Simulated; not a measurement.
Reactions of `CCCCOC`.

Computed with an electronic-structure code on PBE0-D4/def2-TZVP structures; ΔE is electronic, products minus reactants. CBS: MP2 limit from def2 TZ/QZ plus the TZ coupled-cluster correction, frozen cores. This one scheme is used for every species. Triplets are unrestricted, without spin–orbit coupling. One conformer a species, not always the lowest.

Question: Order these by ΔE at CCSD(T)/CBS, lowest first. (Estimate.)
A. `CCCCOC` + `CC(C)C(C)C` → `CCC(C)C(C)C` + `CCCOC`
B. `CCCCOC` → `CCCOCC`
C. `CCCCOC` + H₂O → `COCCO` + `CC`
D. `CCCCOC` → `CC(C)(C)CO`
E. `CCCCOC` → `[CH2]` (triplet) + `CCCCO`
F. `CCCCOC` + H₂ → `CCCOC` + CH₄
G. `CCCCOC` → `COC(C)(C)C`

Answer: F (-16.1 kcal/mol), D (-13.4 kcal/mol), G (-5.0 kcal/mol), B (-1.9 kcal/mol), A (+0.6 kcal/mol), C (+10.4 kcal/mol), E (+94.7 kcal/mol).

Largest T1 diagnostic: 0.011, for `[CH2]` (triplet).

Wall times of runs on species here: PBE0-D4/def2-TZVP relaxation (14 runs), 0.15 to 30 s each. They ran on 2 to 4 threads of AMD EPYC 7R13 or Arm Neoverse V1 (where recorded), plus one NVIDIA H100 GPU for 7 of the runs. Some shared hosts and GPUs; development build.
